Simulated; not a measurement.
CHF₃, charge -1, doublet, at the geometry of the source list (a state made from the parent by changing its charge; the spin is typed, not shown lowest) (a gas-phase anion, which may not be bound at this level); HF/def2-SVP run with an electronic-structure code.

Input for the program:
Input:
```yaml
crystal:
  periodic: [false, false, false]
  atoms:
    - {symbol: F, position_ang: [1.09170000, -0.61180000, -0.38280000]}
    - {symbol: C, position_ang: [0.00120000, 0.00460000, 0.05840000]}
    - {symbol: F, position_ang: [-1.06050000, -0.69170000, -0.33100000]}
    - {symbol: F, position_ang: [-0.05690000, 1.20690000, -0.50290000]}
    - {symbol: H, position_ang: [0.02450000, 0.09200000, 1.15840000]}
basis:
  gaussian:
    orbitals: def2-SVP
hamiltonian:
  xc: hf
total_charge: -1
magnetization: {spin_polarized: true, initial_magnetization: 1}
output: {forces: true}
```

It wrote (shortened):

```
Functional definition: HF
588 factors; integrals over basis functions are off by at most 1.5e-3 eV
mean field evaluation 1: about -9148.3854 eV, gradient 2.7e1 eV
mean field evaluation 2: about -9148.6514 eV, gradient 2.7e1 eV
mean field evaluation 4: about -9151.9007 eV, gradient 1.9e0 eV
mean field evaluation 8: about -9151.9481 eV, gradient 3.2e-1 eV
a density is far from that of the atoms, so the factors are made again for it
631 factors; integrals over basis functions are off by at most 1.2e-3 eV
mean field evaluation 16: about -9151.7017 eV, gradient 6.2e-1 eV
mean field -9151.94990569 eV, -336.3279556197 hartree, gradient 1.1e-5 eV, S^2 0.752850; 0 other end points of the search recorded, 0 dependent functions left out
the calculation of the forces begins
reference -9151.94990569 eV, -336.3279556197 hartree; 18, 17 occupied and 43, 44 virtual orbitals, 631 factors
Total energy: -9151.94990569 eV, -336.3279556197 hartree
Atom 0 at     1.091700    -0.611800    -0.382800 Å, force     0.106196    -0.130973    -0.827704 eV/Å
Atom 1 at     0.001200     0.004600     0.058400 Å, force     0.003871     0.010410     0.094233 eV/Å
Atom 2 at    -1.060500    -0.691700    -0.331000 Å, force    -0.137178    -0.140358    -0.822238 eV/Å
Atom 3 at    -0.056900     1.206900    -0.502900 Å, force    -0.023261     0.070979    -0.840571 eV/Å
Atom 4 at     0.024500     0.092000     1.158400 Å, force     0.050372     0.189943     2.396281 eV/Å
Dipole moment:    -0.028229    -0.105794    -1.330571 e Å
```
